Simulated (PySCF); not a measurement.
# One shape, several levels: C6H6 (Benzvalene)

Aim: a comparison of 3 runs (SVWN5/cc-pVDZ, r2SCAN/cc-pVDZ, CCSD(T)/cc-pVDZ) of C6H6 (Benzvalene). The job is set up through a Python script.

The calculation is run with PySCF 2.14.0.

2 further runs of the same task are left out: 2 set aside as unsound or not needed.

## 1. The system as given

C6H6 has 12 atoms, charge 0, and is taken as a singlet. As SMILES, `C1=CC2C3C1C23`. The C4–H10 distance was set to 1.391 Å, away from the relaxed value.

Bond lengths: C1–C2 1.330 Å, C2–C3 1.489 Å, C3–C4 1.516 Å, C1–C5 1.489 Å, C4–C5 1.516 Å, C3–C6 1.516 Å, C4–C6 1.453 Å, C5–C6 1.516 Å, C1–H7 1.072 Å, C2–H8 1.072 Å, C3–H9 1.080 Å, C5–H11 1.080 Å, C6–H12 1.070 Å. Some angles: C1–C2–C3 105.5°, C2–C1–C5 105.5°, C2–C3–C4 108.8°, C2–C3–C6 108.7°, C4–C3–C6 57.3°, C3–C4–C5 89.0°, C3–C4–C6 61.4°, C5–C4–C6 61.4°, C1–C5–C4 108.7°, C1–C5–C6 108.7°. A long bond or contact: C4–H10 1.391 Å.

## 2. The energy at SVWN5/cc-pVDZ (run 1)

input.py

```python
from pyscf import gto, dft

molecule = gto.M(
    atom=[
    ('C', (-0.783854, -1.352691, -0.512451)),
    ('C', (-0.342044, -1.429491, 0.739459)),
    ('C', (0.132446, -0.059461, 1.079049)),
    ('C', (0.632386, 0.610919, -0.185981)),
    ('C', (-0.574954, 0.063609, -0.922321)),
    ('C', (-0.693824, 0.948199, 0.303559)),
    ('H', (-1.208184, -2.110481, -1.140771)),
    ('H', (-0.308894, -2.266851, 1.407929)),
    ('H', (0.550126, 0.179979, 2.045319)),
    ('H', (1.770030, 1.326540, -0.544110)),
    ('H', (-0.845674, 0.422469, -1.903871)),
    ('H', (-1.215214, 1.850799, 0.543219)),
],
    max_memory=1860,
    verbose=4,
    basis='cc-pvdz',
)

mf = dft.RKS(molecule, xc='svwn')
mf.grids.level = 5
mf.conv_tol = 1e-10
mf.kernel()
if not mf.converged:
    mf = mf.newton().run(mf.mo_coeff, mf.mo_occ)

e_tot = mf.e_tot
print('E = %.10f Eh' % e_tot)
```

Run with:

```sh
$ OMP_NUM_THREADS=1 python input.py
```

The program printed:

```text
PySCF version 2.14.0

[... 86 lines left out ...]
converged SCF energy = -229.9559672928
E = -229.9559672928 Eh
```

Wall time 25 s (1 thread of Intel Xeon at 2.70GHz, shared host); peak memory 0.43 GiB.

## 3. The energy at r2SCAN/cc-pVDZ (run 2)

input.py, as its differences from that of step 2:

```diff
@@ -2,3 +2,3 @@
 
-molecule = gto.M(
+mol = gto.M(
     atom=[
@@ -17,10 +17,12 @@
 ],
+    basis='cc-pvdz',
+    charge=0,
+    verbose=3,
+    spin=0,
     max_memory=1860,
-    verbose=4,
-    basis='cc-pvdz',
 )
 
-mf = dft.RKS(molecule, xc='svwn')
+mf = dft.RKS(mol, xc='r2scan')
+mf.conv_tol = 1e-10
 mf.grids.level = 5
-mf.conv_tol = 1e-10
 mf.kernel()
@@ -29,3 +31,3 @@
 
-e_tot = mf.e_tot
-print('E = %.10f Eh' % e_tot)
+e_final = mf.e_tot
+print(f'total energy: {e_final:.8f} hartree')
```

Run with:

```sh
$ OMP_NUM_THREADS=1 python input.py
```

The program printed:

```text
converged SCF energy = -231.968644441295
total energy: -231.96864444 hartree
```

Run time: 81 s. Hardware: 1 thread of Intel Xeon at 2.70GHz, shared host; peak memory 0.68 GiB.

## 4. The energy at CCSD(T)/cc-pVDZ (run 3)

input.py

```python
from pyscf import gto, cc

mol = gto.M(
    atom='''
C     -1.481269    -2.556216    -0.968392
C     -0.646369    -2.701346     1.397375
C      0.250287    -0.112365     2.039107
C      1.195036     1.154470    -0.351453
C     -1.086506     0.120204    -1.742934
C     -1.311137     1.791836     0.573643
H     -2.283137    -3.988231    -2.155745
H     -0.583725    -4.283728     2.660600
H      1.039587     0.340111     3.865093
H      3.344872     2.506797    -1.028219
H     -1.598092     0.798351    -3.597795
H     -2.296422     3.497503     1.026535
''',
    basis='cc-pvdz',
    unit='bohr',
    charge=0,
    max_memory=1860,
    verbose=4,
)

mf = mol.RHF()
mf.conv_tol = 1e-10
mf.kernel()
if not mf.converged:
    mf = mf.newton().run(mf.mo_coeff, mf.mo_occ)

mycc = cc.CCSD(mf, frozen=6)
mycc.kernel()
e_t = mycc.ccsd_t()
e_final = mycc.e_tot + e_t
print('E(%s) = %.9f' % ('CCSD(T)', e_final))
```

Run with:

```sh
$ OMP_NUM_THREADS=1 python input.py
```

The program printed:

```text
PySCF version 2.14.0

[... 68 lines left out ...]
converged SCF energy = -230.547710460046
[... 12 lines left out ...]
Init t2, MP2 energy = -231.348651401829  E_corr(MP2) -0.800940941782582
[... 11 lines left out ...]
CCSD converged
[... 2 lines left out ...]
E(CCSD(T)) = -231.424528066
```

Wall time 2.1 min (1 thread of Intel Xeon at 2.70GHz, shared host); peak memory 1.4 GiB.

## 5. All runs side by side

```
run            level  integration grid  frozen core orbitals  energy (Eh)  dipole moment (D) of the reference  HOMO energy (eV)  LUMO energy (eV)  wall time
  1    SVWN5/cc-pVDZ                 5                     –  -229.955967                                0.73             -5.21             -0.76       25 s
  2   r2SCAN/cc-pVDZ                 5                     –  -231.968644                                0.71             -5.30             -0.39       81 s
  3  CCSD(T)/cc-pVDZ                 –                     6  -231.424528                                0.69             -8.54              4.51    2.1 min
```

## 6. What came out

| quantity | value |
| --- | --- |
| run 3: total energy | -231.42453 Eh |
| run 3: dipole moment (Hartree–Fock density) | 0.69 D |
| run 3: HOMO energy (Hartree–Fock orbitals) | -8.54 eV |
| run 3: LUMO energy (Hartree–Fock orbitals) | 4.51 eV |
| run 3: HOMO–LUMO gap (Hartree–Fock orbitals) | 13.04 eV |
| run 3: correlation energy (6 core orbitals frozen) | -876.8 mEh |
| run 3: (T) correction | -35.47 mEh |
| run 3: T1 diagnostic | 0.009 |

Totals of different functionals can't be ranked against each other. All runs together took 3.9 min, the longest 2.1 min.
